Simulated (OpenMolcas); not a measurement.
**A workflow on C4H8 (1-butene)**

Aim: a single-point energy (HF/ANO-RCC-MB), then a single-point energy (CASSCF(8,8)/ANO-RCC-VDZ), then a single-point energy (CASPT2(8,8)/ANO-RCC-VDZ) of C4H8 (1-butene). 

The calculation is run with OpenMolcas 26.06.

### 1 The structure to begin with

C4H8: 12 atoms, total charge 0, spin state singlet. SMILES: `C=CCC`. Geometry: relaxed at PBE0-D4/def2-TZVP. This is one conformer, not always the lowest.

Bond lengths: C1–C2 1.325 Å, C2–C3 1.492 Å, C3–C4 1.525 Å, C1–H5 1.086 Å, C1–H6 1.084 Å, C2–H7 1.090 Å, C3–H8 1.094 Å, C3–H9 1.097 Å, C4–H10 1.093 Å, C4–H11 1.092 Å, C4–H12 1.092 Å. Some angles: C1–C2–C3 125.3°, C2–C3–C4 112.5°, C1–C2–H7 118.9°, C3–C2–H7 115.8°, C2–C1–H5 121.3°, C2–C1–H6 121.7°, C2–C3–H8 109.5°, C2–C3–H9 109.0°, C4–C3–H8 110.2°, C4–C3–H9 108.9°.

### 2 A single-point energy at HF/ANO-RCC-MB (DKH2) (run 1)

step1.inp

```
&GATEWAY
  Coord
  12
  angstrom
  C       -0.102800       1.905000       0.560800
  C        0.327700       0.889700      -0.174300
  C       -0.446000      -0.352500      -0.465500
  C        0.258200      -1.608200       0.036200
  H       -1.092900       1.899200       1.007100
  H        0.512900       2.778300       0.742300
  H        1.330000       0.935100      -0.599700
  H       -1.442300      -0.274800      -0.019600
  H       -0.593000      -0.436900      -1.549400
  H        1.253200      -1.704600      -0.406500
  H        0.380200      -1.579000       1.121300
  H       -0.308300      -2.506700      -0.218800
  Basis = ANO-RCC-MB
  Group = NoSym

&SEWARD

&SCF
  PrOrbitals = 0
```

Started as:

```sh
$ export MOLCAS_MEM=1860
$ pymolcas step1.inp > step1.log
```

Output:

```text
--- Start Module: gateway ---
[...]
--- Stop Module: gateway /rc=_RC_ALL_IS_WELL_ ---
--- Start Module: seward ---
[...]
      Basis functions           28
--- Stop Module: seward /rc=_RC_ALL_IS_WELL_ ---
[...]
--- Start Module: scf ---
[...]
       Convergence after   9 Iterations
[...]
::    Total SCF energy                               -155.9721427751
[...]
      Total spin, S                                     0.0000000000
[...]
      Total electronic charge=   32.000000
      Total            charge=   -0.000000
[...]
      Dipole Moment (debye):
      Origin of the operator (angstrom)=    0.0087    0.1625   -0.0078
                   X=  1.9220E-02               Y= -3.3251E-01               Z= -1.6973E-01           Total=  3.7382E-01
      Quadrupole Moment (debye*angstrom):
[...]
--- Stop Module: scf /rc=_RC_ALL_IS_WELL_ ---
[...]
```

Run time: 3.6 s. Hardware: 1 thread of Arm Neoverse V1, shared host; peak memory 0.38 GiB.

### 3 A single-point energy at CASSCF(8,8)/ANO-RCC-VDZ (DKH2) (run 2)

step2.input

```
&GATEWAY
Coord
12
angstrom
C       -0.102800       1.905000       0.560800
C        0.327700       0.889700      -0.174300
C       -0.446000      -0.352500      -0.465500
C        0.258200      -1.608200       0.036200
H       -1.092900       1.899200       1.007100
H        0.512900       2.778300       0.742300
H        1.330000       0.935100      -0.599700
H       -1.442300      -0.274800      -0.019600
H       -0.593000      -0.436900      -1.549400
H        1.253200      -1.704600      -0.406500
H        0.380200      -1.579000       1.121300
H       -0.308300      -2.506700      -0.218800
Basis=ANO-RCC-MB
Group=NoSym
&SEWARD
&RASSCF
FileOrb=$CurrDir/step1.ScfOrb
Spin=1
Nactel=8 0 0
Inactive=12
Ras2=8
OrbListing=Nothing
>>> COPY $Project.RunFile RUNFIL1
>>> COPY $Project.RasOrb INPORB
&GATEWAY
Coord
12
angstrom
C       -0.102800       1.905000       0.560800
C        0.327700       0.889700      -0.174300
C       -0.446000      -0.352500      -0.465500
C        0.258200      -1.608200       0.036200
H       -1.092900       1.899200       1.007100
H        0.512900       2.778300       0.742300
H        1.330000       0.935100      -0.599700
H       -1.442300      -0.274800      -0.019600
H       -0.593000      -0.436900      -1.549400
H        1.253200      -1.704600      -0.406500
H        0.380200      -1.579000       1.121300
H       -0.308300      -2.506700      -0.218800
Basis=ANO-RCC-VDZ
Group=NoSym
&SEWARD
>>> COPY $Project.RunFile RUNFIL2
&EXPBAS
&RASSCF
FileOrb=$Project.ExpOrb
Spin=1
Nactel=8 0 0
Inactive=12
Ras2=8
OrbListing=Nothing
OrbAppear=Compact
```

Started as:

```sh
$ export MOLCAS_MEM=1860
$ pymolcas step2.input > step2.log
```

Output:

```text
--- Start Module: gateway ---
[...]
--- Stop Module: gateway /rc=_RC_ALL_IS_WELL_ ---
[...]
      Basis functions           28
[...]
      Number of active orbitals                  8
[...]
      Spin quantum number                      0.0
[...]
      Active orbitals                            8
[...]
      Number of CSFs                          1764
[...]
      Number of root(s) required                 1
[...]
      Convergence after 19 iterations
[...]
      printout of CI-coefficients larger than  0.05 for root  1
      energy=    -156.059572
      conf/sym  11111111     Coeff  Weight
             1  22220000   0.96010 0.92180
            18  22202000  -0.21548 0.04643
            67  22020002  -0.05269 0.00278
           113  02220020  -0.05071 0.00257
      Natural orbitals and occupation numbers for root  1
      sym 1:   1.980435   1.983327   1.977067   1.899288   0.101374   0.017381   0.021655   0.019473
      ************************************************************************************************************************
      *                                                    Final results                                                     *
[...]
::    RASSCF root number  1 Total energy:   -156.05957192
[...]
      Basis functions           52
[...]
--- Start Module: expbas ---
[...]
--- Stop Module: expbas /rc=_RC_ALL_IS_WELL_ ---
--- Start Module: rasscf ---
[...]
      Convergence after 11 iterations
[...]
      Natural orbitals and occupation numbers for root  1
      sym 1:   1.979472   1.982491   1.977030   1.915254   0.085504   0.018182   0.022179   0.019889
      ************************************************************************************************************************
      *                                                    Final results                                                     *
[...]
::    RASSCF root number  1 Total energy:   -156.21860199
[...]
      Total electronic charge=   32.000000
      Total            charge=   -0.000000
[...]
      Dipole Moment (debye):
      Origin of the operator (angstrom)=    0.0087    0.1625   -0.0078
                   X= -3.0576E-02               Y= -2.3828E-01               Z= -1.1699E-01           Total=  2.6720E-01
      Quadrupole Moment (debye*angstrom):
[...]
--- Stop Module: rasscf /rc=_RC_ALL_IS_WELL_ ---
[...]
```

It took 9 s on 1 thread of Arm Neoverse V1, shared host; peak memory 0.39 GiB.

### 4 A single-point energy at CASPT2(8,8)/ANO-RCC-VDZ (DKH2, ipea shift 0.25 Eh, pt2 variant SS) (run 3)

step3.inp

```
&gateway
coord
12
angstrom
C       -0.102800       1.905000       0.560800
C        0.327700       0.889700      -0.174300
C       -0.446000      -0.352500      -0.465500
C        0.258200      -1.608200       0.036200
H       -1.092900       1.899200       1.007100
H        0.512900       2.778300       0.742300
H        1.330000       0.935100      -0.599700
H       -1.442300      -0.274800      -0.019600
H       -0.593000      -0.436900      -1.549400
H        1.253200      -1.704600      -0.406500
H        0.380200      -1.579000       1.121300
H       -0.308300      -2.506700      -0.218800
basis=ANO-RCC-VDZ
group=NoSym
&seward
&rasscf
fileorb=$CurrDir/step2.RasOrb
spin=1
nactel=8 0 0
inactive=12
ras2=8
orblisting=Nothing
orbappear=Compact
&caspt2
imaginary=0.2
```

Started as:

```sh
$ export MOLCAS_MEM=1860
$ pymolcas step3.inp > step3.log
```

Output:

```text
--- Start Module: gateway ---
[...]
--- Stop Module: gateway /rc=_RC_ALL_IS_WELL_ ---
[...]
      Basis functions           52
[...]
--- Start Module: rasscf ---
[...]
      Number of active orbitals                  8
[...]
      Spin quantum number                      0.0
[...]
      Active orbitals                            8
[...]
      Number of CSFs                          1764
[...]
      Number of root(s) required                 1
[...]
      Convergence after  6 iterations
[...]
      printout of CI-coefficients larger than  0.05 for root  1
      energy=    -156.218602
      conf/sym  11111111     Coeff  Weight
             1  22220000  -0.96370 0.92872
            18  22202000   0.19692 0.03878
           113  02220020   0.05289 0.00280
      Natural orbitals and occupation numbers for root  1
      sym 1:   1.979473   1.982490   1.977031   1.915254   0.085504   0.018183   0.022177   0.019888
      ************************************************************************************************************************
      *                                                    Final results                                                     *
[...]
::    RASSCF root number  1 Total energy:   -156.21860199
[...]
      Total electronic charge=   32.000000
      Total            charge=   -0.000000
[...]
      Dipole Moment (debye):
      Origin of the operator (angstrom)=    0.0087    0.1625   -0.0078
                   X= -3.0526E-02               Y= -2.3837E-01               Z= -1.1707E-01           Total=  2.6731E-01
      Quadrupole Moment (debye*angstrom):
[...]
--- Stop Module: rasscf /rc=_RC_ALL_IS_WELL_ ---
[...]
--- Start Module: caspt2 ---
[...]
      E2 (Variational):          -0.2825824540
      Total energy:            -156.5011844401
[...]
      Reference weight:           0.90296
[...]
::    CASPT2 Root  1     Total energy:   -156.50118444
[...]
--- Stop Module: caspt2 /rc=_RC_ALL_IS_WELL_ ---
[...]
```

It took 6.3 s on 1 thread of Arm Neoverse V1, shared host; peak memory 0.39 GiB.

### 5 What came out

| quantity | value |
| --- | --- |
| run 1, HF/ANO-RCC-MB: total energy | -155.97214 Eh |
| run 1, HF/ANO-RCC-MB: dipole moment | 0.37 D |
| run 1, HF/ANO-RCC-MB: HOMO energy | -11.33 eV |
| run 1, HF/ANO-RCC-MB: LUMO energy | 5.14 eV |
| run 1, HF/ANO-RCC-MB: HOMO–LUMO gap | 16.47 eV |
| run 2, CASSCF(8,8)/ANO-RCC-VDZ: total energy | -156.21860 Eh |
| run 2, CASSCF(8,8)/ANO-RCC-VDZ: dipole moment (CASSCF density) | 0.27 D |
| run 3, CASPT2(8,8)/ANO-RCC-VDZ: total energy | -156.50118 Eh |
| run 3, CASPT2(8,8)/ANO-RCC-VDZ: dipole moment (CASSCF density) | 0.27 D |

In words: Mulliken charges (run 1, HF/ANO-RCC-MB) run from -0.46 on C4 to +0.16 on H9; they depend strongly on the basis. Mulliken charges (run 2, CASSCF(8,8)/ANO-RCC-VDZ) run from -0.24 on C4 to +0.09 on H9; they depend strongly on the basis.
